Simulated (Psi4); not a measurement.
# CH2N (SMILES C=[N]) at USCAN/def2-TZVP (sweep point 5)

Aim: the vertical doublet–quartet gap of CH2N at USCAN/def2-TZVP (sweep point 5), from 2 runs. 

The calculation is run with Psi4 1.11.

4 further runs of the same task are left out: 4 set aside as unsound or not needed.

## (1) The system as given

CH2N: 4 atoms, total charge 0, spin state doublet. SMILES: `C=[N]`. Geometry: relaxed at GFN2-xTB.

Bond lengths: C1–N2 1.214 Å, C1–H3 1.097 Å, C1–H4 1.097 Å. Angles: N2–C1–H3 123.9°, N2–C1–H4 123.9°, H3–C1–H4 112.2°.

## (2) The energy at USCAN/def2-TZVP (sweep point 5)

Contents of calc.in:

```
memory 1.6 GB

molecule geom {
  0 2
  C      0.00512116     0.00360938    -0.00011338
  N      1.37632533     1.11325656     1.46589835
  H     -1.63468869     0.86704414    -0.92980195
  H      0.25326110    -1.98391007    -0.53598302
  units au
  symmetry c1
}

set basis def2-TZVP
set reference uks
set puream true
set scf_type pk
set dft_radial_points 75
set dft_spherical_points 302
set maxiter 150

E, wfn = energy("scan", return_wfn=True)
```

Launch:

```console
psi4 -n 1 calc.in calc.out
```

calc.out:

```text
[...]
  Running in c1 symmetry.
[...]
  Nuclear repulsion =   28.021144498132287
[...]
  Multiplicity = 2
[...]
  Nalpha       = 8
  Nbeta        = 7
[...]
    Number of basis functions: 74
[...]
   @UKS iter   1:   -93.80329133234191   -3.52575e-01   7.93911e-03 ADIIS/DIIS
[...]
   @UKS iter  10:   -93.97540140337048   -2.21756e-08   7.52455e-07 DIIS
[...]
   @S^2 Observed:                7.678839827E-01
[...]
    Orbital Energies [Eh]
    ---------------------
    Alpha Occupied:
       1A    -14.187975     2A    -10.071789     3A     -0.898641
       4A     -0.582616     5A     -0.464870     6A     -0.356353
       7A     -0.333808     8A     -0.242644
    Alpha Virtual:
       9A     -0.042816    10A      0.063017    11A      0.125754
      12A      0.128733    13A      0.227249    14A      0.231287
      15A      0.285621    16A      0.352184    17A      0.428181
      18A      0.436219    19A      0.446593    20A      0.508029
      21A      0.520331    22A      0.557941    23A      0.567212
      24A      0.774167    25A      0.782910    26A      0.965595
[...]
  @UKS Final Energy:   -93.97540140337048
   => Energetics <=
    Nuclear Repulsion Energy =             28.0211444981322870
    One-Electron Energy =                -181.6060273675042822
    Two-Electron Energy =                  72.5891443018492168
    DFT Exchange-Correlation Energy =     -12.9796628358477086
    Empirical Dispersion Energy =           0.0000000000000000
    VV10 Nonlocal Energy =                  0.0000000000000000
    Total Energy =                        -93.9754014033704834
[...]
 Multipole Moments:
 ------------------------------------------------------------------------------------
     Multipole            Electronic (a.u.)      Nuclear  (a.u.)        Total (a.u.)
 ------------------------------------------------------------------------------------
 L = 1.  Multiply by 2.5417464519 to convert [e a0] to [Debye]
 Dipole X            :          0.7247019           -1.3217869           -0.5970850
 Dipole Y            :          0.5859635           -1.0686780           -0.4827145
 Dipole Z            :          0.7680315           -1.4028937           -0.6348622
 Magnitude           :                                                    0.9962800
[...]
```

Wall time 7.2 s (1 thread of AMD EPYC 9R45 (Zen 5), shared host); peak memory 0.71 GiB.

## (3) The quartet

Contents of input.dat:

```
memory 1600 mb

molecule {
  0 4
  C      0.00512116     0.00360938    -0.00011338
  N      1.37632533     1.11325656     1.46589835
  H     -1.63468869     0.86704414    -0.92980195
  H      0.25326110    -1.98391007    -0.53598302
  units bohr
  symmetry c1
}

set globals {
  basis def2-TZVP
  reference uks
  puream true
  scf_type pk
  dft_radial_points 75
  dft_spherical_points 302
  maxiter 150
}

result, w = energy("scan", return_wfn=True)
print_variables()
```

Launch:

```console
psi4 input.dat output.dat -n 1
```

output.dat:

```text
[...]
  Running in c1 symmetry.
[...]
  Nuclear repulsion =   28.021144498132287
[...]
  Multiplicity = 4
[...]
  Nalpha       = 9
  Nbeta        = 6
[...]
    Number of basis functions: 74
[...]
   @UKS iter   1:   -93.62549149376754   -1.74776e-01   7.56811e-03 ADIIS/DIIS
[...]
   @UKS iter   8:   -93.77910410225599   -3.43331e-08   5.25019e-07 DIIS
[...]
   @S^2 Observed:                3.763556110E+00
[...]
    Orbital Energies [Eh]
    ---------------------
    Alpha Occupied:
       1A    -14.208794     2A    -10.080897     3A     -0.953632
       4A     -0.595938     5A     -0.475953     6A     -0.421444
       7A     -0.377524     8A     -0.257434     9A     -0.127423
    Alpha Virtual:
      10A      0.058349    11A      0.112993    12A      0.124120
      13A      0.192766    14A      0.205664    15A      0.272218
      16A      0.333829    17A      0.399271    18A      0.417081
      19A      0.421383    20A      0.491919    21A      0.501439
      22A      0.529027    23A      0.546732    24A      0.750077
      25A      0.752445    26A      0.958941    27A      1.047077
[...]
  @UKS Final Energy:   -93.77910410225599
   => Energetics <=
    Nuclear Repulsion Energy =             28.0211444981322870
    One-Electron Energy =                -181.2136845053603906
    Two-Electron Energy =                  72.4788440781491516
    DFT Exchange-Correlation Energy =     -13.0654081731770297
    Empirical Dispersion Energy =           0.0000000000000000
    VV10 Nonlocal Energy =                  0.0000000000000000
    Total Energy =                        -93.7791041022559853
[...]
 Multipole Moments:
 ------------------------------------------------------------------------------------
     Multipole            Electronic (a.u.)      Nuclear  (a.u.)        Total (a.u.)
 ------------------------------------------------------------------------------------
 L = 1.  Multiply by 2.5417464519 to convert [e a0] to [Debye]
 Dipole X            :          0.8759016           -1.3217869           -0.4458853
 Dipole Y            :          0.7082064           -1.0686780           -0.3604716
 Dipole Z            :          0.9290407           -1.4028937           -0.4738530
 Magnitude           :                                                    0.7438347
[...]
```

Wall time 6.3 s (1 thread of AMD EPYC 9R45 (Zen 5), shared host); peak memory 0.71 GiB.

## (4) Results

Level: USCAN/def2-TZVP (sweep point 5).

| quantity | value |
| --- | --- |
| doublet: total energy | -93.97540 Eh |
| doublet: dipole moment | 2.53 D |
| doublet: HOMO energy (highest over α and β) | -6.60 eV |
| doublet: LUMO energy (lowest over α and β) | -3.10 eV |
| doublet: ⟨S²⟩ | 0.768 |
| quartet: total energy | -93.77910 Eh |
| quartet: dipole moment | 1.89 D |
| quartet: HOMO energy (highest over α and β) | -3.47 eV |
| quartet: ⟨S²⟩ | 3.764 |
| vertical energy of the quartet above the doublet | 5.342 eV |

What this shows: At this shape the quartet lies 5.34 eV (123 kcal/mol) above the doublet.
